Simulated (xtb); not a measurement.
**C3H4F2 (SMILES CC(F)=CF): levels of theory compared**

Wanted: a comparison of 3 runs (GFN2-xTB, GFN0-xTB, GFN1-xTB) of C3H4F2. 

The calculation is run with xtb 6.7.1.

### 1 The structure to begin with

C3H4F2: 9 atoms, total charge 0, spin state singlet. As SMILES, `CC(F)=CF`. The C1–C2 distance was set to 2.660 Å, away from the relaxed value. At this shape the atoms don't form one bonded unit as the SMILES string has it.

Bond lengths: C2–F3 1.339 Å, C2–C4 1.324 Å, C4–F5 1.333 Å, C1–H6 1.093 Å, C1–H7 1.093 Å, C1–H8 1.090 Å, C4–H9 1.081 Å. Angles: F3–C2–C4 119.7°, C2–C4–F5 122.3°, C2–C4–H9 123.1°, F5–C4–H9 114.6°, H6–C1–H7 107.8°, H6–C1–H8 108.7°, H7–C1–H8 108.7°. A long bond or contact: C1–C2 2.660 Å.

### 2 Energy and gradient at GFN2-xTB (run 1)

geom.xyz reads:

```xyz
9

C      1.28374000    -1.21087400     1.50180800
C      0.11880000     0.30200000    -0.35000000
F      0.97370000     0.96210000    -1.14210000
C     -1.18490000     0.44040000    -0.53310000
F     -1.69060000     1.22150000    -1.48820000
H      1.92344000    -1.96397400     1.03370800
H      1.91034000    -0.59947400     2.15680800
H      0.53444000    -1.71817400     2.10940800
H     -1.92400000    -0.06540000     0.07270000
```

The run is started by

```bash
$ xtb geom.xyz -u 0 --grad > geom.out 2> xtb.err
```

What it wrote:

```text
* xtb version 6.7.1
[...]
          :  # basis functions                  24          :
[...]
          :  # electrons                        30          :
[...]
          :  Hamiltonian                  GFN2-xTB          :
[...]
          :  net charge                          0          :
          :  unpaired electrons                  0          :
[...]
   *** convergence criteria satisfied after 13 iterations ***
[...]
         ::                     SUMMARY                     ::
         :::::::::::::::::::::::::::::::::::::::::::::::::::::
         :: total energy             -17.713824040454 Eh    ::
         :: gradient norm              0.052143059737 Eh/a0 ::
         :: HOMO-LUMO gap              1.523127664512 eV    ::
         ::.................................................::
         :: SCC energy               -17.854939278579 Eh    ::
         :: -> isotropic ES            0.016538028727 Eh    ::
         :: -> anisotropic ES          0.002690599001 Eh    ::
         :: -> anisotropic XC         -0.000730595087 Eh    ::
         :: -> dispersion             -0.003236186324 Eh    ::
         :: repulsion energy           0.141115238125 Eh    ::
         :: add. restraining           0.000000000000 Eh    ::
         :: total charge               0.000000000000 e     ::
         :::::::::::::::::::::::::::::::::::::::::::::::::::::
[...]
        15        2.0000           -0.4110724             -11.1858 (HOMO)
        16                         -0.3550984              -9.6627 (LUMO)
[...]
          | TOTAL ENERGY              -17.713824040454 Eh   |
          | GRADIENT NORM               0.052143059737 Eh/α |
          | HOMO-LUMO GAP               1.523127664512 eV   |
           -------------------------------------------------
[...]
```

Standard error:

```text
normal termination of xtb
```

It took 0.047 s on 1 thread of Intel Xeon Platinum 8259CL at 2.50GHz (Skylake/Cascade Lake), shared host.

### 3 Energy and gradient at GFN0-xTB (run 2)

coord reads:

```
$coord
      2.425917015227     -2.288220231430      2.838005811772  c
      0.224499463606      0.570697289637     -0.661404143619  c
      1.840026327548      1.818105504502     -2.158256206935  f
     -2.239136485069      0.832235385285     -1.007412997038  c
     -3.194770986292      2.308300461230     -2.812290418668  f
      3.634774817150     -3.711372975886      1.953425012835  h
      3.610019404918     -1.132841678834      4.075776423402  h
      1.009945230045     -3.246878294453      3.986203405095  h
     -3.635833063780     -0.123588088551      0.137383089260  h
$end
```

The run is started by

```bash
$ xtb coord --gfn 0 --grad | tee out.txt
```

What it wrote:

```text
* xtb version 6.7.1
[...]
          :  # basis functions                  28          :
[...]
          :  # electrons                        30          :
[...]
 Zeroth order Hamiltonian       ...        0 min,  0.000 sec ( 12.507%)
[...]
         ::                     SUMMARY                     ::
         :::::::::::::::::::::::::::::::::::::::::::::::::::::
         :: total energy             -16.122470358321 Eh    ::
         :: gradient norm              0.080151556216 Eh/a0 ::
         :: HOMO-LUMO gap              0.901734767636 eV    ::
         ::.................................................::
         :: H0 energy                -16.198189774437 Eh    ::
         :: repulsion energy           0.156261774031 Eh    ::
         :: electrostat energy        -0.054008559425 Eh    ::
         :: -> Gsolv                   0.000000000000 Eh    ::
         ::    -> Gsasa                0.000000000000 Eh    ::
         ::    -> Gshift               0.000000000000 Eh    ::
         :: dispersion energy         -0.001611133217 Eh    ::
         :: short-range corr.         -0.024922665273 Eh    ::
         :: add. restraining           0.000000000000 Eh    ::
         :: total charge               0.000000000000 e     ::
         :::::::::::::::::::::::::::::::::::::::::::::::::::::
[...]
        15        2.0000           -0.3980943             -10.8327 (HOMO)
        16                         -0.3649562              -9.9310 (LUMO)
[...]
          | TOTAL ENERGY              -16.122470358321 Eh   |
          | GRADIENT NORM               0.080151556216 Eh/α |
          | HOMO-LUMO GAP               0.901734767636 eV   |
           -------------------------------------------------
[...]
```

Standard error:

```text
normal termination of xtb
```

It took 0.043 s on 1 thread of Intel Xeon Platinum 8259CL at 2.50GHz (Skylake/Cascade Lake), shared host.

### 4 Energy and forces at GFN1-xTB (run 3)

struc.xyz reads:

```xyz
9
start
C      1.28374    -1.21087     1.50181
C      0.11880     0.30200    -0.35000
F      0.97370     0.96210    -1.14210
C     -1.18490     0.44040    -0.53310
F     -1.69060     1.22150    -1.48820
H      1.92344    -1.96397     1.03371
H      1.91034    -0.59947     2.15681
H      0.53444    -1.71817     2.10941
H     -1.92400    -0.06540     0.07270
```

The run is started by

```bash
$ xtb --json --gfn 1 --grad --chrg 0 -P 1 -- struc.xyz | tee struc.out
```

What it wrote:

```text
* xtb version 6.7.1
[...]
          :  # basis functions                  28          :
[...]
          :  # electrons                        30          :
[...]
          :  Hamiltonian                  GFN1-xTB          :
[...]
          :  net charge                          0          :
          :  unpaired electrons                  0          :
[...]
   *** convergence criteria satisfied after 13 iterations ***
[...]
         ::                     SUMMARY                     ::
         :::::::::::::::::::::::::::::::::::::::::::::::::::::
         :: total energy             -18.579991040497 Eh    ::
         :: gradient norm              0.046481735758 Eh/a0 ::
         :: HOMO-LUMO gap              1.548728027244 eV    ::
         ::.................................................::
         :: SCC energy               -18.712024851703 Eh    ::
         :: -> electrostatic           0.026373514310 Eh    ::
         :: repulsion energy           0.134011707366 Eh    ::
         :: dispersion energy         -0.001977896160 Eh    ::
         :: halogen bond corr.         0.000000000000 Eh    ::
         :: add. restraining           0.000000000000 Eh    ::
         :: total charge               0.000000000000 e     ::
         :::::::::::::::::::::::::::::::::::::::::::::::::::::
[...]
        15        2.0000           -0.4400237             -11.9737 (HOMO)
        16                         -0.3831090             -10.4249 (LUMO)
[...]
          | TOTAL ENERGY              -18.579991040497 Eh   |
          | GRADIENT NORM               0.046481735758 Eh/α |
          | HOMO-LUMO GAP               1.548728027244 eV   |
           -------------------------------------------------
[...]
```

Standard error:

```text
normal termination of xtb
```

Wall time 0.047 s (1 thread of Intel Xeon Platinum 8259CL at 2.50GHz (Skylake/Cascade Lake), shared host).

### 5 The series

```tsv
run	level	energy (Eh)	dipole moment (D)	HOMO energy (eV)	LUMO energy (eV)	wall time
1	GFN2-xTB	-17.713824	3.75	-11.19	-9.66	0.047 s
2	GFN0-xTB	-16.122470	1.94	-10.83	-9.93	0.043 s
3	GFN1-xTB	-18.579991	3.38	-11.97	-10.42	0.047 s
```

### 6 Outcome

| quantity | value |
| --- | --- |
| run 3: total energy | -18.57999 Eh |
| run 3: dipole moment | 3.38 D |
| run 3: HOMO energy | -11.97 eV |
| run 3: LUMO energy | -10.42 eV |
| run 3: HOMO–LUMO gap | 1.55 eV |
| run 3: dispersion energy | -5.19 kJ/mol |
| run 3: largest force on an atom | 1.298 eV/Å |

The dipole moment runs from 1.94 D (GFN0-xTB) to 3.75 D (GFN2-xTB). The HOMO–LUMO gap runs from 0.90 eV (GFN0-xTB) to 1.55 eV (GFN1-xTB). All runs together took 0.14 s, the longest 0.047 s.
